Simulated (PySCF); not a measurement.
**CH2F (SMILES [CH2]F) at RPA@PBE/STO-6G**

Aim: the energy change on altering one bond length of CH2F at RPA@PBE/STO-6G, from 2 runs. Input form: a Python script.

Program for the calculation: PySCF 2.14.0.

## Step 1: Starting point

CH2F has 4 atoms, charge 0, and is taken as a doublet. SMILES: `[CH2]F`. The shape is that of a PBE0-D4/def2-TZVP optimisation.

Bond lengths: C1–F2 1.331 Å, C1–H3 1.082 Å, C1–H4 1.082 Å. Angles: F2–C1–H3 115.1°, F2–C1–H4 115.1°, H3–C1–H4 124.6°.

## Step 2: A single-point energy at RPA@PBE/STO-6G

job.py

```python
from pyscf import gto, dft
from pyscf.gw.urpa import URPA

mol = gto.M(
    atom='''
C       -0.030100      -0.057600      -0.131100
F        0.950000       0.694000       0.364600
H       -0.946900       0.472300      -0.352500
H        0.027000      -1.108700       0.119000
''',
    verbose=3,
    max_memory=1860,
    charge=0,
    spin=1,
    basis='sto-6g',
)

mf = dft.UKS(mol)
mf.xc = 'pbe'
mf.grids.level = 5
mf.conv_tol = 1e-10
mf.kernel()
if not mf.converged:
    mf = mf.newton().run(mf.mo_coeff, mf.mo_occ)

rpa = URPA(mf, frozen=2)
rpa.kernel()
e_exx = mf.to_hf().energy_tot(mf.make_rdm1())
etot = e_exx + rpa.e_corr
print('Final energy', etot)
```

Launch:

```console
OMP_NUM_THREADS=1 python job.py
```

The program printed:

```text
converged SCF energy = -138.296169428136  <S^2> = 0.75163668  2S+1 = 2.001636

WARN: Even tempered Gaussians are generated as DF auxbasis for  C H F

E(URPA) = -137.960955354705  E_corr = -0.142969887933619  E_hf = -137.817985466772
Final energy -137.96207499936256
```

It took 4.5 s on 1 thread of AMD EPYC 7B13 (Zen 3), shared host; peak memory 0.17 GiB.

## Step 3: The distorted shape at the same level

run.py

```python
from pyscf import gto, dft
from pyscf.gw.urpa import URPA

mol = gto.Mole()
mol.atom = '''
C     -0.058648     0.467922    -0.256143
F      0.921452     1.219522     0.239557
H     -0.975448     0.997822    -0.477543
H      0.027000    -1.108700     0.119000
'''
mol.verbose = 3
mol.charge = 0
mol.basis = 'sto-6g'
mol.spin = 1
mol.max_memory = 1860
mol.build()

myscf = dft.UKS(mol)
myscf.xc = 'pbe'
myscf.conv_tol = 1e-10
myscf.grids.level = 5
myscf.kernel()
if not myscf.converged:
    myscf = myscf.newton().run(myscf.mo_coeff, myscf.mo_occ)

rpa = URPA(myscf, frozen=2)
rpa.kernel()
e_exx = myscf.to_hf().energy_tot(myscf.make_rdm1())
etot = e_exx + rpa.e_corr
print(f'total energy: {etot:.8f} hartree')
```

Launch:

```console
OMP_NUM_THREADS=1 python run.py
```

The program printed:

```text
converged SCF energy = -138.215226519447  <S^2> = 0.75458473  2S+1 = 2.0045795

WARN: Even tempered Gaussians are generated as DF auxbasis for  H F C

E(URPA) = -137.879831340623  E_corr = -0.182138724534918  E_hf = -137.697692616088
total energy: -137.88084139 hartree
```

It took 5.1 s on 1 thread of AMD EPYC 7B13 (Zen 3), shared host; peak memory 0.18 GiB.

## Step 4: Results

Level: RPA@PBE/STO-6G, 2 core orbitals frozen.

| quantity | value |
| --- | --- |
| first shape: total energy | -137.96207 Eh |
| first shape: dipole moment (PBE Kohn–Sham density) | 0.38 D |
| first shape: HOMO energy (PBE Kohn–Sham orbitals) (highest over α and β) | -1.31 eV |
| first shape: LUMO energy (PBE Kohn–Sham orbitals) (lowest over α and β) | 1.03 eV |
| first shape: RPA correlation energy (valence) | -143.0 mEh |
| first shape: ⟨S²⟩ | 0.752 |
| distorted shape: total energy | -137.88084 Eh |
| distorted shape: dipole moment (PBE Kohn–Sham density) | 0.48 D |
| distorted shape: HOMO energy (PBE Kohn–Sham orbitals) (highest over α and β) | -1.36 eV |
| distorted shape: LUMO energy (PBE Kohn–Sham orbitals) (lowest over α and β) | 1.07 eV |
| distorted shape: RPA correlation energy (valence) | -182.1 mEh |
| distorted shape: ⟨S²⟩ | 0.755 |
| energy change with the C1–H4 bond stretched from 1.082 to 1.623 Å | 2.210 eV |

What this shows: With the C1–H4 bond stretched from 1.082 to 1.623 Å the energy rises by 2.21 eV (51 kcal/mol). The first shape isn't relaxed at this level, so the change isn't measured from a minimum.
